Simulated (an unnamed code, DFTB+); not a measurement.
# Loss of CH4: C4H10S → C3H6S + CH4

Species: C4H10S (1-butanethiol) `CCCCS`, singlet; C3H6S (allyl mercaptan) `C=CCS`, singlet; CH4 (methane) `C`, singlet. This is a balance of energies; it says nothing on the path, which may need atoms to shift.

Shapes, held fixed at every level: PBE0-D4/def2-TZVP. Flexible molecules stand in one conformer, not always the lowest. Programs: unnamed code, DFTB+ 25.1. The zero-point and thermal change to 298 K, harmonic and unscaled (PBE0-D4/def2-TZVP), is -14.2 kJ/mol.

```
                level                   kind  ΔH(298 K) (kJ/mol)  less CCSD(T)/CBS estimate core time (sum over the molecules)
                DFTB2         semi-empirical               +96.3                      +17.0                                  –
     SPW92/def2-TZVPP                    LDA              +115.1                      +35.8                              6.3 s
 r2SCAN-D4/def2-TZVPP               meta-GGA               +81.4                       +2.1                               19 s
   PBE0-D4/def2-TZVPP          global hybrid               +92.3                      +13.0                               12 s
r2SCAN0-D4/def2-TZVPP          global hybrid               +91.5                      +12.2                               18 s
    B2PLYP/def2-TZVPP          double hybrid               +66.9                      -12.4                               24 s
         MP2/def2-SVP    perturbation theory               +96.3                      +17.0                                  –
   CCSD(T)/def2-TZVPP  coupled cluster or CI               +78.1                       -1.2                             20 min
 CCSD(T)/CBS estimate  coupled cluster or CI               +79.3                        0.0                             21 min
```

The highest level, CCSD(T)/CBS estimate, gives ΔH(298 K) = +79.3 kJ/mol; the levels span +66.9 to +115.1. The column of differences is taken from that level and isn't an error. No measured value is set beside it here. The CBS estimate extrapolates MP2 from def2-TZVPP and def2-QZVPP and adds CCSD(T) − MP2 in the triple-zeta set, cores frozen. Core time is wall time times threads, on shared x86 and Arm servers, and rough.

Timing: wall time, on various AMD EPYC, Arm Neoverse and Intel Xeon processors (where recorded). For example: CCSD(T)/def2-SVP single point in the unnamed code (3 runs, 5 to 15 atoms), 0.2 to 12 s each on 2 to 4 threads; r2SCAN-D4/def2-TZVPP single point in the unnamed code (3 runs, 5 to 15 atoms), 0.6 to 7.5 s each on 2 to 4 threads; PBE0-D4/def2-TZVP vibrational analysis in the unnamed code (3 runs, 5 to 15 atoms), 1.7 s to 4.7 min each on 2 to 4 threads. The times give a sense of scale, and aren't a controlled comparison. Some hosts were shared, so the times are rough. The unnamed code was a development build.
